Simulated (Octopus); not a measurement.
# CH4 (methane), step by step, part 2 of 2

Octopus 16.4. The steps go on from the part before.

**3. The polarisability at PZ81 LDA (scalar, in the pseudopotentials, pseudodojo_pbesol potentials, box margin 4 angstrom, extra states 0, frequencies ev (0) eV, grid spacing 0.22 angstrom) (run 2)**

On the command line:

```sh
$ OMP_NUM_THREADS=1 octopus > em_resp.log
```

Log:

```text
Version                : 16.4
************************** Calculation Mode **************************
Input: [CalculationMode = em_resp]
Input: [SpinComponents = unpolarized]
******************************* Space ********************************
Octopus will run in 3 dimension(s).
Octopus will treat the system as periodic in 0 dimension(s).
Input: [AllElectronType = no]
Input: [PseudopotentialSet = pseudodojo_pbesol]
Reading Coordinates from Coordinates block
****************************** Species *******************************
  Species 'C'
    type             : pseudopotential
    file format      : UPF2
    valence charge   : 4.0
    atomic number    :   6
    form on file     : kleinman-bylander
    lmax             : 1
    llocal           : -1
    projectors per l : 2
    total projectors : 4
    application form : kleinman-bylander
    orbitals         :  4
    bound orbitals   :  4
  Species 'H'
    type             : pseudopotential
    file format      : UPF2
    valence charge   : 1.0
    atomic number    :   1
    form on file     : kleinman-bylander
    lmax             : 1
    llocal           : -1
    projectors per l : 2
    total projectors : 4
    application form : kleinman-bylander
    orbitals         :  1
    bound orbitals   :  1
These symmetry elements match no point group I know of. Sorry.
***************************** Symmetries *****************************
Symmetries have been disabled by SymmetriesCompute = false.
Input: [CurvMethod = curv_affine]
Input: [DerivativesStencil = stencil_star]
Input: [SmearingFunction = semiconducting]
Input: [SymmetrizeDensity = no]
******************************* States *******************************
Total electronic charge  =        8.000
Number of states         =        4
States block-size        =        4
************************** Parallelization ***************************
Info: Octopus will run in *serial*
******************************** Grid ********************************
Simulation Box:
  Type = minimum
  Radius  [A] =   4.000
Main mesh:
  Spacing [A] = ( 0.220, 0.220, 0.220)    volume/point [A^3] =      0.01065
  # inner mesh =      42346
  # total mesh =      65980
  Grid Cutoff [eV] =   776.921749    Grid Cutoff [Ry] =    57.102700
Input: [StatesPack = yes]
** Warning:
**   The XCFunctional that you selected does not match the one used
**   to generate the pseudopotentials.
Input: [StatesOrthogonalization = cholesky_serial]
**************************** Theory Level ****************************
Input: [TheoryLevel = kohn_sham]
Exchange-correlation:
  Exchange
    Slater exchange (LDA)
  Correlation
    Perdew & Zunger (Modified) (LDA)
****************************** Hartree *******************************
Input: [DressedOrbitals = no]
The chosen Poisson solver is 'interpolating scaling functions'
Input: [FilterPotentials = filter_TS]
Info: Pseudopotential for C
  Radii for localized parts:
    local part     =  1.1 A
    non-local part =  1.0 A
    orbitals       =  4.8 A
Info: Pseudopotential for H
  Radii for localized parts:
    local part     =  1.0 A
    non-local part =  0.8 A
    orbitals       =  4.6 A
Input: [RelativisticCorrection = non_relativistic]
Input: [DFTULevel = dft_u_none]
Input: [MagneticConstrain = 0]
****************** Approximate memory requirements *******************
Mesh
  global  :       0.5 MiB
  local   :       2.0 MiB
  total   :       2.5 MiB
States
  real    :       2.0 MiB (par_kpoints + par_states + par_domains)
  complex :       4.0 MiB (par_kpoints + par_states + par_domains)
Info: Generating external potential
      done.
Input: [InteractionTiming = timing_exact]
Info: Octopus initialization completed.
Info: Starting calculation mode.
Input: [EMPerturbationType = electric]
Info: Ground-state restart information will be read from 'restart/gs'.
      Block       1 contains       4 states:       1 -       4
             Info: Reading states. 2026/12/09 at 01:28:36
          Info: States reading done. 2026/12/09 at 01:28:36
Info: Using real wavefunctions.
Info: Setting up Hamiltonian for linear response
** Warning:
**   Sternheimer equation for arbitrary occupations is under development.
**   It might not work or produce wrong results.
Input: [MixingScheme = broyden]
Info: Mixing uses    4 steps and restarts after   20 steps.
Variation of the Hamiltonian in Sternheimer equation: V_ext + hartree + fxc
Solving Sternheimer equation for linear response in unoccupied subspace only.
Sternheimer preorthogonalization: yes
Input: [Preconditioner = pre_filter]
Input: [PreconditionerFilterFactor = 0.5000]
*************************** Linear Solver ****************************
Linear Solver: Quasi-Minimal Residual, symmetric with conjugated dot product
** Warning:
**   QMR solver (symmetric with conjugated dot product) is under development.
**   It might not work or produce wrong results.
Input: [EnablePhotons = no]
Input: [PhotonEta = 0.3670E-04 H]
****************** Linear-Response Polarizabilities ******************
Wavefunctions type: Real
Calculating response for   1 frequencies.
Info: EM Resp. restart information will be written to 'restart/em_resp'.
Info: EM Resp. restart information will be read from 'restart/em_resp'.
** Warning:
**   Unable to read response wavefunctions from 'wfs_x_f1+': Initializing to zero.
** Warning:
**   Unable to read response wavefunctions from 'wfs_y_f1+': Initializing to zero.
** Warning:
**   Unable to read response wavefunctions from 'wfs_z_f1+': Initializing to zero.
Info: Calculating response for the x-direction and frequency 0.0000.
--------------------------------------------
LR SCF Iteration:   1
Frequency:             0.000000 Eta :             0.000000
   ik  ist                norm   iters            residual
    1    1            0.317070      18        0.819779E-03
    1    2            1.519099      18        0.249911E-02
    1    3            2.196511      18        0.740678E-02
    1    4            2.446085      18        0.962610E-02
SCF Residual:     0.132633E+01 (abs),     0.165791E+00 (rel)
--------------------------------------------
LR SCF Iteration:   2
Frequency:             0.000000 Eta :             0.000000
   ik  ist                norm   iters            residual
    1    1            0.337346      10        0.201512E-02
    1    2            1.308762      10        0.575391E-02
    1    3            1.889263      10        0.701193E-02
    1    4            2.157524      10        0.674439E-02
SCF Residual:     0.665045E+00 (abs),     0.831306E-01 (rel)
--------------------------------------------
LR SCF Iteration:   3
Frequency:             0.000000 Eta :             0.000000
   ik  ist                norm   iters            residual
    1    1            0.354004      11        0.109002E-02
    1    2            1.123956      11        0.467579E-02
    1    3            1.619293      11        0.560765E-02
    1    4            1.900527      11        0.545342E-02
SCF Residual:     0.162694E+00 (abs),     0.203367E-01 (rel)
--------------------------------------------
LR SCF Iteration:   4
Frequency:             0.000000 Eta :             0.000000
   ik  ist                norm   iters            residual
    1    1            0.336853      10        0.980732E-03
    1    2            1.121235      10        0.666570E-03
    1    3            1.607214      10        0.138469E-02
    1    4            1.881374      10        0.159550E-02
SCF Residual:     0.198943E-01 (abs),     0.248679E-02 (rel)
--------------------------------------------
LR SCF Iteration:   5
Frequency:             0.000000 Eta :             0.000000
   ik  ist                norm   iters            residual
    1    1            0.335844      11        0.629207E-04
    1    2            1.118423      11        0.119878E-03
    1    3            1.602980      11        0.168134E-03
    1    4            1.876801      11        0.176772E-03
SCF Residual:     0.731832E-02 (abs),     0.914789E-03 (rel)
--------------------------------------------
LR SCF Iteration:   6
Frequency:             0.000000 Eta :             0.000000
   ik  ist                norm   iters            residual
    1    1            0.336817      11        0.313621E-04
    1    2            1.117933      11        0.342781E-04
    1    3            1.602846      11        0.549839E-04
    1    4            1.877109      11        0.606916E-04
SCF Residual:     0.225164E-02 (abs),     0.281455E-03 (rel)
--------------------------------------------
LR SCF Iteration:   7
Frequency:             0.000000 Eta :             0.000000
   ik  ist                norm   iters            residual
    1    1            0.336643      10        0.158324E-04
    1    2            1.117974      10        0.841283E-05
    1    3            1.602718      10        0.149362E-04
    1    4            1.876932      10        0.184720E-04
SCF Residual:     0.135663E-03 (abs),     0.169578E-04 (rel)
--------------------------------------------
LR SCF Iteration:   8
Frequency:             0.000000 Eta :             0.000000
   ik  ist                norm   iters            residual
    1    1            0.336638      10        0.511434E-06
    1    2            1.117975      10        0.713052E-06
    1    3            1.602697      10        0.114451E-05
    1    4            1.876902      10        0.124094E-05
SCF Residual:     0.747851E-04 (abs),     0.934814E-05 (rel)
--------------------------------------------
LR SCF Iteration:   9
Frequency:             0.000000 Eta :             0.000000
   ik  ist                norm   iters            residual
    1    1            0.336639       8        0.638296E-06
    1    2            1.117975       8        0.612263E-06
    1    3            1.602700       8        0.696264E-06
    1    4            1.876906       8        0.867802E-06
SCF Residual:     0.301804E-04 (abs),     0.377255E-05 (rel)
--------------------------------------------
LR SCF Iteration:  10
Frequency:             0.000000 Eta :             0.000000
   ik  ist                norm   iters            residual
    1    1            0.336637       7        0.574488E-06
    1    2            1.117980       7        0.785042E-06
    1    3            1.602707       7        0.962012E-06
    1    4            1.876913       7        0.937793E-06
SCF Residual:     0.952976E-05 (abs),     0.119122E-05 (rel)
--------------------------------------------
Info: SCF for response converged in   10 iterations.
      Total Hamiltonian applications:     424
Info: Calculating response for the y-direction and frequency 0.0000.
--------------------------------------------
LR SCF Iteration:   1
Frequency:             0.000000 Eta :             0.000000
   ik  ist                norm   iters            residual
    1    1            0.317076      19        0.508582E-03
    1    2            1.812438      19        0.200546E-02
    1    3            2.292034      19        0.912016E-02
    1    4            2.139491      19        0.698376E-02
SCF Residual:     0.132682E+01 (abs),     0.165852E+00 (rel)
--------------------------------------------
LR SCF Iteration:   2
Frequency:             0.000000 Eta :             0.000000
   ik  ist                norm   iters            residual
    1    1            0.337351      10        0.200874E-02
    1    2            1.530569      10        0.656042E-02
    1    3            2.047944      10        0.650393E-02
    1    4            1.844146      10        0.705127E-02
SCF Residual:     0.665344E+00 (abs),     0.831680E-01 (rel)
--------------------------------------------
LR SCF Iteration:   3
Frequency:             0.000000 Eta :             0.000000
   ik  ist                norm   iters            residual
    1    1            0.354032      11        0.109377E-02
    1    2            1.283804      11        0.548953E-02
    1    3            1.827160      11        0.531850E-02
    1    4            1.584409      11        0.567082E-02
SCF Residual:     0.162710E+00 (abs),     0.203388E-01 (rel)
--------------------------------------------
LR SCF Iteration:   4
Frequency:             0.000000 Eta :             0.000000
   ik  ist                norm   iters            residual
    1    1            0.336829      10        0.986391E-03
    1    2            1.279409      10        0.859619E-03
    1    3            1.808072      10        0.159913E-02
    1    4            1.572792      10        0.137842E-02
SCF Residual:     0.197123E-01 (abs),     0.246403E-02 (rel)
--------------------------------------------
LR SCF Iteration:   5
Frequency:             0.000000 Eta :             0.000000
   ik  ist                norm   iters            residual
    1    1            0.335925      11        0.648398E-04
    1    2            1.275604      11        0.149142E-03
    1    3            1.803694      11        0.175686E-03
    1    4            1.568430      11        0.171128E-03
SCF Residual:     0.712966E-02 (abs),     0.891207E-03 (rel)
--------------------------------------------
LR SCF Iteration:   6
Frequency:             0.000000 Eta :             0.000000
   ik  ist                norm   iters            residual
    1    1            0.336821      11        0.302520E-04
    1    2            1.275345      11        0.352020E-04
    1    3            1.804243      11        0.557676E-04
    1    4            1.568501      11        0.493780E-04
SCF Residual:     0.215753E-02 (abs),     0.269691E-03 (rel)
--------------------------------------------
LR SCF Iteration:   7
Frequency:             0.000000 Eta :             0.000000
   ik  ist                norm   iters            residual
    1    1            0.336670      10        0.146648E-04
    1    2            1.275256      10        0.111061E-04
    1    3            1.804053      10        0.184697E-04
    1    4            1.568329      10        0.155032E-04
SCF Residual:     0.151751E-03 (abs),     0.189689E-04 (rel)
--------------------------------------------
LR SCF Iteration:   8
Frequency:             0.000000 Eta :             0.000000
   ik  ist                norm   iters            residual
    1    1            0.336665      11        0.541823E-06
    1    2            1.275239      11        0.871202E-06
    1    3            1.804024      11        0.135447E-05
    1    4            1.568311      11        0.102525E-05
SCF Residual:     0.764756E-04 (abs),     0.955945E-05 (rel)
--------------------------------------------
LR SCF Iteration:   9
Frequency:             0.000000 Eta :             0.000000
   ik  ist                norm   iters            residual
    1    1            0.336667       8        0.788818E-06
    1    2            1.275240       8        0.807709E-06
    1    3            1.804030       8        0.917900E-06
    1    4            1.568318       8        0.819010E-06
SCF Residual:     0.333431E-04 (abs),     0.416789E-05 (rel)
--------------------------------------------
LR SCF Iteration:  10
Frequency:             0.000000 Eta :             0.000000
   ik  ist                norm   iters            residual
    1    1            0.336664       7        0.575134E-06
    1    2            1.275245       7        0.870220E-06
    1    3            1.804036       7        0.866884E-06
    1    4            1.568323       7        0.861305E-06
SCF Residual:     0.914865E-05 (abs),     0.114358E-05 (rel)
--------------------------------------------
Info: SCF for response converged in   10 iterations.
      Total Hamiltonian applications:     432
Info: Calculating response for the z-direction and frequency 0.0000.
--------------------------------------------
LR SCF Iteration:   1
Frequency:             0.000000 Eta :             0.000000
   ik  ist                norm   iters            residual
    1    1            0.317107      18        0.818785E-03
    1    2            2.742190      18        0.989285E-02
    1    3            1.743006      18        0.107222E-02
    1    4            1.599195      18        0.311214E-02
SCF Residual:     0.132808E+01 (abs),     0.166010E+00 (rel)
--------------------------------------------
LR SCF Iteration:   2
Frequency:             0.000000 Eta :             0.000000
   ik  ist                norm   iters            residual
    1    1            0.337296       9        0.341925E-02
    1    2            2.427792       9        0.990867E-02
    1    3            1.476951       9        0.951333E-02
    1    4            1.374574       9        0.867601E-02
SCF Residual:     0.666269E+00 (abs),     0.832837E-01 (rel)
--------------------------------------------
LR SCF Iteration:   3
Frequency:             0.000000 Eta :             0.000000
   ik  ist                norm   iters            residual
    1    1            0.354136      11        0.111304E-02
    1    2            2.139910      11        0.556803E-02
    1    3            1.238953      11        0.555094E-02
    1    4            1.172996      11        0.507281E-02
SCF Residual:     0.162745E+00 (abs),     0.203431E-01 (rel)
--------------------------------------------
LR SCF Iteration:   4
Frequency:             0.000000 Eta :             0.000000
   ik  ist                norm   iters            residual
    1    1            0.336800      11        0.642609E-03
    1    2            2.117192      11        0.122918E-02
    1    3            1.236240      11        0.555461E-03
    1    4            1.170539      11        0.568944E-03
SCF Residual:     0.195348E-01 (abs),     0.244185E-02 (rel)
--------------------------------------------
LR SCF Iteration:   5
Frequency:             0.000000 Eta :             0.000000
   ik  ist                norm   iters            residual
    1    1            0.336137      11        0.620318E-04
    1    2            2.111462      11        0.175863E-03
    1    3            1.231818      11        0.155663E-03
    1    4            1.166643      11        0.145865E-03
SCF Residual:     0.838547E-02 (abs),     0.104818E-02 (rel)
--------------------------------------------
LR SCF Iteration:   6
Frequency:             0.000000 Eta :             0.000000
   ik  ist                norm   iters            residual
    1    1            0.336667      10        0.341828E-04
    1    2            2.112141      10        0.616432E-04
    1    3            1.231692      10        0.303750E-04
    1    4            1.166495      10        0.326782E-04
SCF Residual:     0.140763E-02 (abs),     0.175954E-03 (rel)
--------------------------------------------
LR SCF Iteration:   7
Frequency:             0.000000 Eta :             0.000000
   ik  ist                norm   iters            residual
    1    1            0.336712      10        0.838482E-05
    1    2            2.112097      10        0.108407E-04
    1    3            1.231675      10        0.102129E-04
    1    4            1.166521      10        0.991134E-05
SCF Residual:     0.271160E-03 (abs),     0.338950E-04 (rel)
--------------------------------------------
LR SCF Iteration:   8
Frequency:             0.000000 Eta :             0.000000
   ik  ist                norm   iters            residual
    1    1            0.336714      10        0.204076E-05
    1    2            2.112076      10        0.190132E-05
    1    3            1.231652      10        0.210268E-05
    1    4            1.166508      10        0.193263E-05
SCF Residual:     0.903333E-04 (abs),     0.112917E-04 (rel)
--------------------------------------------
LR SCF Iteration:   9
Frequency:             0.000000 Eta :             0.000000
   ik  ist                norm   iters            residual
    1    1            0.336714      10        0.979599E-06
    1    2            2.112086      10        0.627136E-06
    1    3            1.231651      10        0.773290E-06
    1    4            1.166507      10        0.752023E-06
SCF Residual:     0.429370E-04 (abs),     0.536712E-05 (rel)
--------------------------------------------
LR SCF Iteration:  10
Frequency:             0.000000 Eta :             0.000000
   ik  ist                norm   iters            residual
    1    1            0.336712       8        0.718615E-06
    1    2            2.112099       8        0.852704E-06
    1    3            1.231662       8        0.881343E-06
    1    4            1.166517       8        0.812135E-06
SCF Residual:     0.124046E-04 (abs),     0.155057E-05 (rel)
--------------------------------------------
LR SCF Iteration:  11
Frequency:             0.000000 Eta :             0.000000
   ik  ist                norm   iters            residual
    1    1            0.336712       4        0.822030E-06
    1    2            2.112099       4        0.696620E-06
    1    3            1.231661       4        0.727549E-06
    1    4            1.166516       4        0.655871E-06
SCF Residual:     0.706411E-05 (abs),     0.883014E-06 (rel)
--------------------------------------------
Info: SCF for response converged in   11 iterations.
      Total Hamiltonian applications:     448
Info: Calculating polarizabilities.
Octopus emitted 4 warnings.
Octopus used 2 experimental features:
  Since you used one or more experimental features, results are likely
  wrong and should not  be considered as valid scientific data.  Check
  or contact the octopus developers for details.
```

It took 4.2 s on 1 thread of Intel Xeon Platinum 8488C (Sapphire Rapids), shared host; peak memory 0.069 GiB.

**4. What came out**

What follows sums up all 2 parts.

| quantity | value |
| --- | --- |
| run 1, PZ81 LDA: total energy | -8.32355 Eh |
| run 1, PZ81 LDA: dipole moment | 0.00 D |
| run 1, PZ81 LDA: HOMO energy | -9.46 eV |
| run 1, PZ81 LDA: largest force on an atom | 0.495 eV/Å |
| run 2, PZ81 LDA: mean static polarisability | 17.8 bohr³ |

The largest force (run 1, PZ81 LDA) is 0.50 eV/Å: the shape isn't a stationary point for this species at this level.
